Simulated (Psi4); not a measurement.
# CEPA(1)/6-31+G(d) (sfX2C, Cartesian functions) run of [AlH4]− (SMILES [H][Al-]([H])([H])[H])

What is the energy change on altering one bond length of [AlH4]− at CEPA(1)/6-31+G* (sfX2C, Cartesian functions)? 

Program for the calculation: Psi4 1.11.

5 further runs of the same task are left out: 2 that didn't finish, 3 set aside as unsound or not needed.

### Step 1. The molecule

[AlH4]−: 5 atoms, total charge -1, spin state singlet. SMILES: `[H][Al-]([H])([H])[H]`. Geometry: a GFN2-xTB relaxation, a rough one for these elements and not checked as a minimum.

Bond lengths: Al1–H2 1.627 Å, Al1–H3 1.628 Å, Al1–H4 1.628 Å, Al1–H5 1.628 Å. Angles: H2–Al1–H3 109.3°, H2–Al1–H4 109.4°, H2–Al1–H5 109.6°, H3–Al1–H4 109.3°, H3–Al1–H5 109.5°, H4–Al1–H5 109.6°.

### Step 2. The energy at CEPA(1)/6-31+G(d) (sfX2C, Cartesian functions)

Input file input.dat:

```
memory 1600 MB

molecule geom {
  -1 1
  Al    -0.001450    -0.001080    -0.000010
  H      0.012860    -0.019320     1.627070
  H      1.530040     0.013000    -0.552880
  H     -0.773910     1.334120    -0.520140
  H     -0.767540    -1.326720    -0.554050
  no_reorient
  no_com
}

set basis 6-31+G*
set reference rhf
set scf_type direct
set freeze_core true
set relativistic x2c

e = energy("cepa(1)")
print_variables()
```

The run is started by

```bash
psi4 input.dat output.dat -n 1
```

output.dat:

```text
[...]
  Running in c1 symmetry.
[...]
  Nuclear repulsion =   18.097726282604977
[...]
  Multiplicity = 1
[...]
  Nalpha       = 9
  Nbeta        = 9
[...]
    Number of basis functions: 31
[...]
    WARNING: The X2C and Dirac Hamiltonians have substatially different eigenvalues!
             This is probably caused by the recontraction of the basis set.
[...]
   @DF-RHF iter   1:  -244.59247419339601   -7.65701e-01   4.04878e-03 ADIIS/DIIS
[...]
   @RHF iter  13:  -244.61303880321523   -5.68434e-14   1.05424e-09 DIIS
[...]
    Orbital Energies [Eh]
    ---------------------
    Doubly Occupied:
       1A    -58.345966     2A     -4.651645     3A     -2.948473
       4A     -2.948472     5A     -2.948462     6A     -0.356983
       7A     -0.194709     8A     -0.194448     9A     -0.194169
[...]
  @RHF Final Energy:  -244.61303880321523
   => Energetics <=
    Nuclear Repulsion Energy =             18.0977262826049774
    One-Electron Energy =                -379.8548742860536436
    Two-Electron Energy =                 117.1441092002334301
    Total Energy =                       -244.6130388032152325
[...]
 Multipole Moments:
 ------------------------------------------------------------------------------------
     Multipole            Electronic (a.u.)      Nuclear  (a.u.)        Total (a.u.)
 ------------------------------------------------------------------------------------
 L = 1.  Multiply by 2.5417464519 to convert [e a0] to [Debye]
 Dipole X            :          0.0290925           -0.0328812           -0.0037887
 Dipole Y            :          0.0219178           -0.0244909           -0.0025731
 Dipole Z            :          0.0007332           -0.0002457            0.0004875
 Magnitude           :                                                    0.0046058
[...]
      * SCS-MP2 total energy:                 -244.691963255690
[...]
      * MP2 total energy:                     -244.683125716883
[...]
```

It took 3 s on 1 thread of Intel Xeon Platinum 8259CL at 2.50GHz (Skylake/Cascade Lake), shared host; peak memory 0.2 GiB.

### Step 3. The distorted shape, same level

Input file job.py:

```python
import psi4

psi4.set_memory(1600000000)
psi4.set_num_threads(1)
psi4.core.set_output_file('run.log', False)

m = psi4.geometry("""
-1 1
Al     0.28659775     0.00061983    -0.10446973
H      0.31363973    -0.03384877     2.97026585
H      2.89135656     0.02456644    -1.04479178
H     -1.17314009     2.52378215    -1.08737298
H     -1.16110253    -2.50447671    -1.15145359
units au
no_reorient
no_com
""")

psi4.set_options(dict(basis='6-31+G*', reference='rhf', scf_type='direct', freeze_core=True, relativistic='x2c'))

e_tot, wfn = psi4.energy('cepa(1)', molecule=m, return_wfn=True)
print('E =', round(e_tot, 9))
for k, v in sorted(psi4.core.scalar_variables().items()):
    print(f'{k:45s} {v:18.10f}')
```

The run is started by

```bash
python job.py
```

run.log:

```text
[...]
  Running in c1 symmetry.
[...]
  Nuclear repulsion =   18.598033061510126
[...]
  Multiplicity = 1
[...]
  Nalpha       = 9
  Nbeta        = 9
[...]
    Number of basis functions: 31
[...]
    WARNING: The X2C and Dirac Hamiltonians have substatially different eigenvalues!
             This is probably caused by the recontraction of the basis set.
[...]
   @DF-RHF iter   1:  -244.58227409443649   -7.16520e-01   4.21164e-03 ADIIS/DIIS
[...]
   @RHF iter  14:  -244.60421473738472   -2.27374e-13   1.36551e-09 DIIS
[...]
    Orbital Energies [Eh]
    ---------------------
    Doubly Occupied:
       1A    -58.329955     2A     -4.639921     3A     -2.937376
       4A     -2.936176     5A     -2.936167     6A     -0.362976
       7A     -0.203253     8A     -0.190112     9A     -0.189865
[...]
  @RHF Final Energy:  -244.60421473738472
   => Energetics <=
    Nuclear Repulsion Energy =             18.5980330615101259
    One-Electron Energy =                -380.9528917871583644
    Two-Electron Energy =                 117.7506439882634908
    Total Energy =                       -244.6042147373847229
[...]
 Multipole Moments:
 ------------------------------------------------------------------------------------
     Multipole            Electronic (a.u.)      Nuclear  (a.u.)        Total (a.u.)
 ------------------------------------------------------------------------------------
 L = 1.  Multiply by 2.5417464519 to convert [e a0] to [Debye]
 Dipole X            :         -4.6815732            4.5965244           -0.0850488
 Dipole Y            :         -0.0215476            0.0180809           -0.0034667
 Dipole Z            :          1.7012311           -1.6714590            0.0297721
 Magnitude           :                                                    0.0901759
[...]
      * SCS-MP2 total energy:                 -244.683147149632
[...]
      * MP2 total energy:                     -244.674407206254
[...]
```

The script printed:

```text
E = -244.698913257
CEPA(1) CORRELATION ENERGY                         -0.0946985200
CEPA(1) DOUBLES ENERGY                             -0.0946985200
CEPA(1) OPPOSITE-SPIN CORRELATION ENERGY           -0.0868503023
CEPA(1) SAME-SPIN CORRELATION ENERGY               -0.0078482177
CEPA(1) SINGLES ENERGY                              0.0000000000
CEPA(1) TOTAL ENERGY                             -244.6989132574
CURRENT CORRELATION ENERGY                         -0.0946985200
CURRENT ENERGY                                   -244.6989132574
CURRENT REFERENCE ENERGY                         -244.6042147374
DD SOLVATION ENERGY                                 0.0000000000
HF KINETIC ENERGY                                 242.8967627677
HF POTENTIAL ENERGY                              -487.5009775051
HF TOTAL ENERGY                                  -244.6042147374
HF VIRIAL RATIO                                     2.0070295378
MP2 CORRELATION ENERGY                             -0.0701924689
MP2 DOUBLES ENERGY                                 -0.0701924689
MP2 OPPOSITE-SPIN CORRELATION ENERGY               -0.0640787569
MP2 SAME-SPIN CORRELATION ENERGY                   -0.0061137120
MP2 SINGLES ENERGY                                  0.0000000000
MP2 TOTAL ENERGY                                 -244.6744072063
NUCLEAR REPULSION ENERGY                           18.5980330615
ONE-ELECTRON ENERGY                              -380.9528917872
PCM POLARIZATION ENERGY                             0.0000000000
PE ENERGY                                           0.0000000000
SCF ITERATION ENERGY                             -244.6042147374
SCF ITERATIONS                                     14.0000000000
SCF TOTAL ENERGY                                 -244.6042147374
TWO-ELECTRON ENERGY                               117.7506439883
```

Run time: 3.9 s. Hardware: 1 thread of Intel Xeon Platinum 8259CL at 2.50GHz (Skylake/Cascade Lake), shared host; peak memory 0.2 GiB.

### Step 4. Results

At CEPA(1)/6-31+G* (sfX2C, Cartesian functions), 5 core orbitals frozen:

| quantity | value |
| --- | --- |
| first shape: total energy | -244.70793 Eh |
| first shape: HOMO energy (Hartree–Fock orbitals) | -5.28 eV |
| first shape: LUMO energy (Hartree–Fock orbitals) | 5.76 eV |
| first shape: HOMO–LUMO gap (to an unbound level, set by the basis) | 11.05 eV |
| first shape: correlation energy (5 core orbitals frozen) | -94.9 mEh |
| distorted shape: total energy | -244.69891 Eh |
| distorted shape: HOMO energy (Hartree–Fock orbitals) | -5.17 eV |
| distorted shape: LUMO energy (Hartree–Fock orbitals) | 5.64 eV |
| distorted shape: HOMO–LUMO gap (to an unbound level, set by the basis) | 10.81 eV |
| distorted shape: correlation energy (5 core orbitals frozen) | -94.7 mEh |
| energy change with the Al1–H3 bond shortened from 1.628 to 1.466 Å | 0.245 eV |

In words: With the Al1–H3 bond shortened from 1.628 to 1.466 Å the energy rises by 0.25 eV (23.7 kJ/mol). The first shape isn't relaxed at this level, so the change isn't measured from a minimum.
